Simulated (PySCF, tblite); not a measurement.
# C₄H₈: protonation, part 2 of 3

tblite 0.8.0 and PySCF 2.14.0. Atoms count from 0.

## 8. Vibrational analysis with GFN2-xTB

What the job is given:

```
{"job": {"kind": "ir", "xc": "GFN2-xTB", "basis": "xTB"}, "charge": 1, "multiplicity": 1}
C      1.363892    -0.479678     0.590367
C      0.099052     0.016680     0.089872
C     -1.126843    -0.693419     0.388901
C      0.061256     1.223791    -0.708963
H      2.062434    -0.624795    -0.241425
H      1.283709    -1.395592     1.170075
H     -2.018259    -0.237546    -0.034013
H     -1.241285    -0.794834     1.474071
H     -1.045288    -1.732925     0.051473
H      1.034116     1.684166    -0.860369
H     -0.402645     1.011404    -1.679092
H     -0.629014     1.946833    -0.260111
H      1.853060     0.296575     1.190069
```

The program printed:

```text
mode    cm-1     km/mol
  1      78.1      0.01
  2      80.8      0.01
  3     195.1     55.55
  4     400.0      0.26
  5     400.8      0.24
  6     440.4      9.57
  7     798.9      0.00
  8     799.5      0.00
  9     870.0      0.00
 10     963.0      0.00
 11     996.9     30.95
 12     997.2     30.67
 13    1020.2    101.05
 14    1277.8    493.43
 15    1277.9    492.89
 16    1315.7      0.01
 17    1329.7     14.80
 18    1330.2     15.58
 19    1364.0      0.26
 20    1364.2      0.01
 21    1367.7     69.18
 22    1444.8      0.00
 23    1459.6     75.25
 24    1459.8     75.62
 25    2927.4      0.15
 26    2928.0      1.10
 27    2931.4     74.56
 28    2969.4     61.80
 29    2969.9     62.56
 30    2973.3      0.56
 31    3063.5      0.01
 32    3066.3      2.26
 33    3066.6      2.25
ZPE 298.637  H(298)-E 317.676  G(298)-E 226.524 kJ/mol  S 305.73 J/(mol K)
```

The strongest bands and the atoms that carry them (share of the mass-weighted mode):

```
cm⁻¹  km/mol                                 atoms
1020   101.0                               C1 32 %
1278   493.4  H8 21 %, H7 21 %, H11 14 %, H10 13 %
1278   492.9            H4 23 %, H12 22 %, C1 10 %
1368    69.2             H6 20 %, H5 19 %, H9 15 %
1460    75.2   C1 20 %, C3 15 %, H9 15 %, H11 11 %
1460    75.6    C1 20 %, H5 16 %, C2 12 %, C0 11 %
2931    74.6  H8 21 %, H7 21 %, H10 15 %, H12 13 %
2970    62.6  H7 25 %, H8 25 %, H11 24 %, H10 20 %
```

## 9. Relaxing the molecule at PBE0-D3(BJ)/def2-SVP

This step treats C4H9+, `C[C+](C)C`.

The job, as its differences from that of step 8:

```diff
@@ -1,2 +1,2 @@
-{"job": {"kind": "ir", "xc": "GFN2-xTB", "basis": "xTB"}, "charge": 1, "multiplicity": 1}
+{"job": {"xc": "PBE0", "basis": "def2-SVP", "d3": "d3bj", "grid": 1, "kind": "geom"}, "charge": 1, "multiplicity": 1}
 C      1.363892    -0.479678     0.590367
```

The program printed:

```text
step   0  E = -157.24096992  max force = 0.008478
step   1  E = -157.24225901  max force = 0.001133
step   2  E = -157.24226442  max force = 0.000104
optimisation converged
```

Wall time 13 s (1 thread of Arm Neoverse N1, shared host).

Along the way:

```
step  energy from step 0 (eV)  largest force component (eV/Å)
   0                   0.0000                          0.4360
   1                  -0.0351                          0.0583
   2                  -0.0352                          0.0053
```

Close pairs (by a distance rule), those that changed most:

```
  bond  before (Å)  after (Å)  change (Å)
C3–H10       1.096      1.109      +0.013
 C2–H7       1.096      1.109      +0.013
C0–H12       1.096      1.109      +0.013
 C0–H4       1.096      1.108      +0.013
 C2–H8       1.096      1.108      +0.012
C3–H11       1.096      1.108      +0.012
 C2–H6       1.087      1.096      +0.009
 C3–H9       1.087      1.096      +0.009
```

The final coordinates are the input of the step that follows.

```
                         at the end point                value
  point group (found at 0.08 Å tolerance)                  C3h
rotational constants (GHz, main isotopes)  8.329, 8.326, 4.501
```

## 10. Harmonic vibrations (C₄H₉+): PBE0-D3(BJ)/def2-SVP

What the job is given:

```
{"job": {"xc": "PBE0", "basis": "def2-SVP", "d3": "d3bj", "grid": 2, "kind": "hessian"}, "charge": 1, "multiplicity": 1}
C      1.360227    -0.505123     0.598399
C      0.099441     0.017188     0.090570
C     -1.146456    -0.678728     0.379682
C      0.085093     1.235398    -0.707062
H      2.055160    -0.634547    -0.255330
H      1.278101    -1.430772     1.179556
H     -2.044819    -0.216667    -0.045473
H     -1.239452    -0.778960     1.480008
H     -1.045784    -1.730071     0.043306
H      1.065896     1.699740    -0.861002
H     -0.394206     1.002314    -1.679656
H     -0.624798     1.950762    -0.246382
H      1.847824     0.291717     1.195707
```

The program printed:

```text
coarse grid: 9928 points
cycle   1  E = -157.1878068102  dE =  4.440e-01  |g| = 3.538e-01  |ddm| = 3.317e+00
cycle   2  E = -157.1759033465  dE =  1.190e-02  |g| = 4.239e-01  |ddm| = 7.679e-01
cycle   3  E = -157.2188097128  dE = -4.291e-02  |g| = 3.655e-02  |ddm| = 3.643e-01
cycle   4  E = -157.2191011067  dE = -2.914e-04  |g| = 1.681e-02  |ddm| = 5.401e-02
cycle   5  E = -157.2191796459  dE = -7.854e-05  |g| = 1.025e-03  |ddm| = 1.707e-02
cycle   6  E = -157.2191799480  dE = -3.021e-07  |g| = 1.465e-04  |ddm| = 1.576e-03
final grid: 93184 points
cycle   7  E = -157.2422721983  dE = -2.144e-05  |g| = 6.050e-03  |ddm| = 1.924e-02
cycle   8  E = -157.2422722919  dE = -9.367e-08  |g| = 6.073e-03  |ddm| = 1.118e-02
cycle   9  E = -157.2422821863  dE = -9.894e-06  |g| = 3.525e-04  |ddm| = 5.770e-03
cycle  10  E = -157.2422822153  dE = -2.900e-08  |g| = 1.077e-04  |ddm| = 4.215e-04
cycle  11  E = -157.2422822183  dE = -2.934e-09  |g| = 7.578e-06  |ddm| = 9.712e-05
cycle  12  E = -157.2422822183  dE = -9.720e-12  |g| = 1.228e-06  |ddm| = 1.535e-05
converged SCF energy = -157.2422822183

mode    cm-1
  1     -85.0
  2     -83.9
  3     157.1
  4     413.8
  5     414.6
  6     463.3
  7     780.3
  8     780.8
  9     828.9
 10     972.6
 11     972.9
 12     972.9
 13    1093.6
 14    1259.9
 15    1260.1
 16    1291.3
 17    1343.5
 18    1343.9
 19    1389.8
 20    1390.0
 21    1418.8
 22    1461.3
 23    1502.5
 24    1502.9
 25    3014.5
 26    3014.6
 27    3028.1
 28    3080.1
 29    3080.2
 30    3080.6
 31    3210.5
 32    3210.6
 33    3210.8
ZPE 305.727  H(298)-E 324.797  G(298)-E 233.384 kJ/mol  S 306.60 J/(mol K)
```

Wall time 3.7 min (1 thread of Arm Neoverse N1, shared host); peak memory 1.5 GiB.

Zero-point energy 305.73 kJ/mol (xTB gave 298.64). The log holds an imaginary mode, so this geometry is no minimum and the value is not that of one.

## 11. Geometry optimisation at PBE0-D3(BJ)/def2-SVP

This step treats C₄H₉+, `C[C+](C)C`.

What the job is given:

```
{"job": {"xc": "PBE0", "basis": "def2-SVP", "d3": "d3bj", "grid": 1, "kind": "geom"}, "charge": 1, "multiplicity": 1}
C      1.362242    -0.514433     0.583809
C      0.099296     0.017152     0.090584
C     -1.146569    -0.678499     0.380199
C      0.083026     1.244454    -0.692995
H      2.049975    -0.631610    -0.278174
H      1.282661    -1.452234     1.145950
H     -2.035848    -0.260226    -0.111813
H     -1.274102    -0.633695     1.494066
H     -1.032959    -1.770824     0.186427
H      1.050925     1.764756    -0.760802
H     -0.264068     0.949605    -1.719123
H     -0.732033     1.918116    -0.336341
H      1.857047     0.270355     1.190447
```

The program printed:

```text
step   0  E = -157.24204994  max force = 0.006047
step   1  E = -157.23836476  max force = 0.022602
step   2  E = -157.24212383  max force = 0.004154
step   3  E = -157.24224077  max force = 0.000561
step   4  E = -157.24223792  max force = 0.001045
step   5  E = -157.24224950  max force = 0.000246
optimisation converged
```

Wall time 28 s (1 thread of Arm Neoverse N1, shared host).

The steps of the relaxation: (the energy doesn't fall at every step)

```
step  energy from step 0 (eV)  largest force component (eV/Å)
   0                   0.0000                          0.3109
   1                   0.1003                          1.1622
   2                  -0.0020                          0.2136
   3                  -0.0052                          0.0288
   4                  -0.0051                          0.0537
   5                  -0.0054                          0.0126
```

Close pairs (by a distance rule), those that changed most:

```
  bond  before (Å)  after (Å)  change (Å)
C3–H10       1.123      1.109      -0.014
 C2–H7       1.122      1.109      -0.013
C3–H11       1.116      1.108      -0.008
 C2–H8       1.115      1.108      -0.007
 C3–H9       1.101      1.096      -0.005
 C2–H6       1.099      1.096      -0.003
 C0–H4       1.109      1.108      -0.001
C0–H12       1.108      1.109      +0.001
```

The final coordinates are the input of the step that follows.

```
                         at the end point                value
  point group (found at 0.08 Å tolerance)                  C3h
rotational constants (GHz, main isotopes)  8.330, 8.326, 4.501
```

## 12. Harmonic vibrations (C4H9+): PBE0-D3(BJ)/def2-SVP

What the job is given:

```
{"job": {"xc": "PBE0", "basis": "def2-SVP", "d3": "d3bj", "grid": 2, "kind": "hessian"}, "charge": 1, "multiplicity": 1}
C      1.365986    -0.603347     0.453878
C      0.100093     0.015633     0.087305
C     -1.155397    -0.635354     0.434186
C      0.089188     1.287306    -0.622004
H      1.992554    -0.694349    -0.455488
H      1.278973    -1.566675     0.969115
H     -2.057554    -0.101049     0.115413
H     -1.165629    -0.801735     1.530393
H     -1.141187    -1.665879     0.027180
H      1.078564     1.708272    -0.833850
H     -0.488540     1.153842    -1.558760
H     -0.531052     2.004267    -0.048373
H      1.933230     0.121441     1.072980
```

The program printed:

```text
coarse grid: 9928 points
cycle   1  E = -157.1879097183  dE =  4.445e-01  |g| = 3.539e-01  |ddm| = 3.317e+00
cycle   2  E = -157.1760124209  dE =  1.190e-02  |g| = 4.239e-01  |ddm| = 7.681e-01
cycle   3  E = -157.2189279335  dE = -4.292e-02  |g| = 3.656e-02  |ddm| = 3.643e-01
cycle   4  E = -157.2192195541  dE = -2.916e-04  |g| = 1.681e-02  |ddm| = 5.402e-02
cycle   5  E = -157.2192980746  dE = -7.852e-05  |g| = 1.025e-03  |ddm| = 1.707e-02
cycle   6  E = -157.2192983767  dE = -3.021e-07  |g| = 1.473e-04  |ddm| = 1.577e-03
final grid: 93184 points
cycle   7  E = -157.2422686581  dE = -2.161e-05  |g| = 6.051e-03  |ddm| = 1.951e-02
cycle   8  E = -157.2422687183  dE = -6.027e-08  |g| = 6.085e-03  |ddm| = 1.123e-02
cycle   9  E = -157.2422786660  dE = -9.948e-06  |g| = 3.631e-04  |ddm| = 5.798e-03
cycle  10  E = -157.2422786969  dE = -3.098e-08  |g| = 1.073e-04  |ddm| = 4.298e-04
cycle  11  E = -157.2422786998  dE = -2.907e-09  |g| = 7.560e-06  |ddm| = 9.646e-05
cycle  12  E = -157.2422786999  dE = -1.376e-11  |g| = 8.375e-07  |ddm| = 1.562e-05
converged SCF energy = -157.2422786999

mode    cm-1
  1     -93.3
  2     -86.9
  3     153.7
  4     413.9
  5     414.2
  6     462.0
  7     779.8
  8     780.1
  9     829.2
 10     972.2
 11     972.6
 12     972.8
 13    1093.0
 14    1259.8
 15    1259.9
 16    1291.1
 17    1343.7
 18    1343.8
 19    1389.7
 20    1389.9
 21    1418.6
 22    1461.2
 23    1502.6
 24    1502.9
 25    3014.7
 26    3016.2
 27    3029.1
 28    3080.0
 29    3081.8
 30    3082.6
 31    3211.6
 32    3211.9
 33    3212.1
ZPE 305.806  H(298)-E 324.839  G(298)-E 233.481 kJ/mol  S 306.42 J/(mol K)
```

Run time: 3.8 min. Hardware: 1 thread of Arm Neoverse N1, shared host; peak memory 1.5 GiB.

Zero-point energy 305.81 kJ/mol (xTB gave 298.64). The log holds an imaginary mode, so this geometry is no minimum and the value is not that of one.

## 13. Single point (C₄H₉+): PBE0-D3(BJ)/def2-TZVP

Geometry: PBE0-D3(BJ)/def2-SVP.

The job, as its differences from that of step 12:

```diff
@@ -1,2 +1,2 @@
-{"job": {"xc": "PBE0", "basis": "def2-SVP", "d3": "d3bj", "grid": 2, "kind": "hessian"}, "charge": 1, "multiplicity": 1}
+{"job": {"kind": "sp", "xc": "PBE0", "basis": "def2-TZVP", "d3": "d3bj", "grid": 2}, "charge": 1, "multiplicity": 1}
 C      1.365986    -0.603347     0.453878
```

The program printed:

```text
coarse grid: 9928 points
cycle   1  E = -157.3875217448  dE =  4.584e-01  |g| = 3.789e-01  |ddm| = 2.369e+00
cycle   2  E = -157.3760435407  dE =  1.148e-02  |g| = 4.470e-01  |ddm| = 5.705e-01
cycle   3  E = -157.4205731225  dE = -4.453e-02  |g| = 4.593e-02  |ddm| = 2.521e-01
cycle   4  E = -157.4209918182  dE = -4.187e-04  |g| = 2.181e-02  |ddm| = 4.498e-02
cycle   5  E = -157.4211191832  dE = -1.274e-04  |g| = 1.337e-03  |ddm| = 1.765e-02
cycle   6  E = -157.4211196732  dE = -4.900e-07  |g| = 2.039e-04  |ddm| = 1.495e-03
final grid: 93184 points
cycle   7  E = -157.4098158975  dE = -5.348e-05  |g| = 6.407e-03  |ddm| = 6.338e-02
cycle   8  E = -157.4098157723  dE =  1.252e-07  |g| = 6.392e-03  |ddm| = 8.315e-03
cycle   9  E = -157.4098259774  dE = -1.021e-05  |g| = 4.059e-04  |ddm| = 4.304e-03
cycle  10  E = -157.4098260069  dE = -2.952e-08  |g| = 2.384e-04  |ddm| = 4.312e-04
cycle  11  E = -157.4098260205  dE = -1.363e-08  |g| = 1.529e-05  |ddm| = 1.458e-04
cycle  12  E = -157.4098260206  dE = -4.849e-11  |g| = 1.451e-06  |ddm| = 1.651e-05
converged SCF energy = -157.4098260206
```

Run time: 11 s. Hardware: 1 thread of Arm Neoverse N1, shared host.

## 14. Single point (C₄H₈): PBE0-D3(BJ)/def2-TZVP in benzonitrile

Geometry: PBE0-D3(BJ)/def2-SVP.

What the job is given:

```
{"job": {"kind": "sp", "xc": "PBE0", "basis": "def2-TZVP", "d3": "d3bj", "grid": 2, "solvent": "benzonitrile"}, "charge": 0, "multiplicity": 1}
C      1.360999    -0.522653     0.531352
C      0.188451    -0.072478     0.070208
C     -1.115951    -0.708229     0.449610
C      0.093979     1.100175    -0.860119
H      2.305104    -0.049456     0.246543
H      1.415848    -1.379603     1.208854
H     -1.778623     0.021412     0.945753
H     -0.976522    -1.562611     1.126538
H     -1.656104    -1.060844    -0.445643
H      1.081952     1.519377    -1.096322
H     -0.394486     0.811894    -1.806673
H     -0.525646     1.900896    -0.421344
```

The program printed:

```text
final grid: 87808 points
cycle   1  E = -157.0893244059  dE = -1.897e-04  |g| = 1.375e-02  |ddm| = 1.258e-01
cycle   2  E = -157.0893070840  dE =  1.732e-05  |g| = 1.646e-02  |ddm| = 2.405e-02
cycle   3  E = -157.0893755774  dE = -6.849e-05  |g| = 2.514e-03  |ddm| = 1.103e-02
cycle   4  E = -157.0893770549  dE = -1.478e-06  |g| = 5.832e-04  |ddm| = 2.132e-03
cycle   5  E = -157.0893771724  dE = -1.175e-07  |g| = 1.648e-04  |ddm| = 1.153e-03
cycle   6  E = -157.0893771787  dE = -6.312e-09  |g| = 4.339e-05  |ddm| = 2.457e-04
converged SCF energy = -157.0893771787
```

It took 8.8 s on 1 thread of Arm Neoverse N1, shared host.

## 15. Single point (C4H9+): PBE0-D3(BJ)/def2-TZVP in benzonitrile

Geometry: PBE0-D3(BJ)/def2-SVP.

What the job is given:

```
{"job": {"kind": "sp", "xc": "PBE0", "basis": "def2-TZVP", "d3": "d3bj", "grid": 2, "solvent": "benzonitrile"}, "charge": 1, "multiplicity": 1}
C      1.365986    -0.603347     0.453878
C      0.100093     0.015633     0.087305
C     -1.155397    -0.635354     0.434186
C      0.089188     1.287306    -0.622004
H      1.992554    -0.694349    -0.455488
H      1.278973    -1.566675     0.969115
H     -2.057554    -0.101049     0.115413
H     -1.165629    -0.801735     1.530393
H     -1.141187    -1.665879     0.027180
H      1.078564     1.708272    -0.833850
H     -0.488540     1.153842    -1.558760
H     -0.531052     2.004267    -0.048373
H      1.933230     0.121441     1.072980
```

The program printed:

```text
final grid: 93184 points
cycle   1  E = -157.5014942268  dE = -2.950e-04  |g| = 2.290e-02  |ddm| = 2.115e-01
cycle   2  E = -157.5014261452  dE =  6.808e-05  |g| = 2.831e-02  |ddm| = 4.080e-02
cycle   3  E = -157.5016355532  dE = -2.094e-04  |g| = 1.252e-03  |ddm| = 1.792e-02
cycle   4  E = -157.5016358413  dE = -2.881e-07  |g| = 4.683e-04  |ddm| = 1.253e-03
cycle   5  E = -157.5016358924  dE = -5.107e-08  |g| = 7.473e-05  |ddm| = 5.104e-04
cycle   6  E = -157.5016358938  dE = -1.416e-09  |g| = 3.472e-06  |ddm| = 1.423e-04
converged SCF energy = -157.5016358938
```

It took 9.7 s on 1 thread of Arm Neoverse N1, shared host.

## 16. Protonation: PBE0-D3(BJ)/def2-TZVP

This step combines the energies above: geometries from PBE0-D3(BJ)/def2-SVP, zero-point and thermal terms from PBE0-D3(BJ)/def2-SVP.

What the job is given:

```
{"job": {"kind": "pa", "geom": {"xc": "PBE0", "basis": "def2-SVP", "d3": "d3bj", "grid": 1}, "hess": 1, "level": {"xc": "PBE0", "basis": "def2-TZVP", "d3": "d3bj", "solvents": ["benzonitrile"]}}, "charge": 0, "multiplicity": 1}
C      1.360999    -0.522653     0.531352
C      0.188451    -0.072478     0.070208
C     -1.115951    -0.708229     0.449610
C      0.093979     1.100175    -0.860119
H      2.305104    -0.049456     0.246543
H      1.415848    -1.379603     1.208854
H     -1.778623     0.021412     0.945753
H     -0.976522    -1.562611     1.126538
H     -1.656104    -1.060844    -0.445643
H      1.081952     1.519377    -1.096322
H     -0.394486     0.811894    -1.806673
H     -0.525646     1.900896    -0.421344
```

Output (the driver's rows laid out field by field):

```text
protonation site by site, PBE0-D3(BJ)/def2-TZVP // PBE0-D3(BJ)/def2-SVP

row 1
  formula                 C4H9
  charge                  1
  multiplicity            1
  smiles                  C[C+](C)C
  kept                    yes
  pieces                  1
  point_group             C3h
  atom                    0
  element                 C
  faults                  imaginary_mode
  electronic              848.68
  enthalpy                829.68
  free_energy             802.16
  solution                benzonitrile 1035.86
  share_gas               1.0
  share_solution          benzonitrile 1.0
```

Wall time 12 min (1 thread of Arm Neoverse N1, shared host).

Energy given off on adding a proton (kJ/mol, gas phase, 298 K for the thermal columns):

```
site    product  electronic  enthalpy  free energy
  C0  C[C+](C)C       848.7     829.7        802.2
```

Free energies in a continuum (kJ/mol, same sign; the bare proton is left unsolvated, so these are no solution acidities or basicities): benzonitrile: C0 1035.9.

The driver flags rows whose values are rough: an imaginary mode (C0).

## 17. Single point (C₄H₈): HSE06/pcseg-1

Geometry: PBE0-D3(BJ)/def2-SVP.

The job, as its differences from that of step 16:

```diff
@@ -1,2 +1,2 @@
-{"job": {"kind": "pa", "geom": {"xc": "PBE0", "basis": "def2-SVP", "d3": "d3bj", "grid": 1}, "hess": 1, "level": {"xc": "PBE0", "basis": "def2-TZVP", "d3": "d3bj", "solvents": ["benzonitrile"]}}, "charge": 0, "multiplicity": 1}
+{"job": {"kind": "sp", "xc": "HSE06", "basis": "pcseg-1", "grid": 2}, "charge": 0, "multiplicity": 1}
 C      1.360999    -0.522653     0.531352
```

The program printed:

```text
coarse grid: 9304 points
cycle   1  E = -156.9423080619  dE =  1.627e-01  |g| = 3.580e-01  |ddm| = 3.141e+00
cycle   2  E = -156.9339400308  dE =  8.368e-03  |g| = 4.018e-01  |ddm| = 7.994e-01
cycle   3  E = -156.9795385278  dE = -4.560e-02  |g| = 1.660e-02  |ddm| = 4.410e-01
cycle   4  E = -156.9795245808  dE =  1.395e-05  |g| = 1.844e-02  |ddm| = 3.842e-02
cycle   5  E = -156.9796153134  dE = -9.073e-05  |g| = 4.180e-03  |ddm| = 2.124e-02
cycle   6  E = -156.9796193901  dE = -4.077e-06  |g| = 1.158e-03  |ddm| = 4.939e-03
final grid: 87808 points
cycle   7  E = -157.0066004872  dE = -2.015e-05  |g| = 5.532e-03  |ddm| = 2.212e-02
cycle   8  E = -157.0065947476  dE =  5.740e-06  |g| = 7.111e-03  |ddm| = 1.282e-02
cycle   9  E = -157.0066086660  dE = -1.392e-05  |g| = 1.212e-03  |ddm| = 7.779e-03
cycle  10  E = -157.0066090533  dE = -3.874e-07  |g| = 9.224e-05  |ddm| = 1.196e-03
cycle  11  E = -157.0066090556  dE = -2.234e-09  |g| = 3.062e-05  |ddm| = 1.647e-04
converged SCF energy = -157.0066090556
```

Run time: 7.7 s. Hardware: 1 thread of Arm Neoverse N1, shared host.

(Continued in part 3 of 3.)
